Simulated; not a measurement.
Mulliken charges of `O=C1CCO1` from r2SCAN/def2-TZVPP (PBE0-D4/def2-TZVP geometry).

```tsv
atom	x (Å)	y (Å)	z (Å)	charge (e)
O1	-0.251	0.460	-2.285	-0.282
C2	-0.242	0.222	-1.126	0.299
C3	0.781	0.016	-0.023	-0.126
C4	-0.455	-0.190	0.847	0.136
O5	-1.315	0.030	-0.305	-0.254
H6	1.424	-0.851	-0.173	0.064
H7	1.386	0.896	0.188	0.064
H8	-0.601	-1.192	1.249	0.050
H9	-0.638	0.564	1.612	0.050
```

Problem. By hand: the dipole of these point charges (1 e Å = 4.8032 D).

Solution. Σ q r = (0.290, -0.127, 0.647) e Å, of length 0.720 e Å = 3.46 D.

Problem. How does the dipole of the full density compare? (Estimate.)

Solution. Computed: (0.367, -0.151, 0.768) e Å, 4.15 D; the point charges give 0.83 times that, at 1° from its direction.

Point charges leave out the atoms' own dipoles, such as those of lone pairs, and Mulliken's split depends on the basis, so the two needn't agree.

Wall times of runs on this molecule (9 atoms): PBE0-D4/def2-TZVPP single point, 1.6 s; PBE0-D4/def2-TZVP relaxation, 13 s; PBE0-D4/def2-TZVP vibrational analysis, 71 s. They ran on 4 threads of Arm Neoverse V1. The hosts were shared with other jobs. The program was a development build.
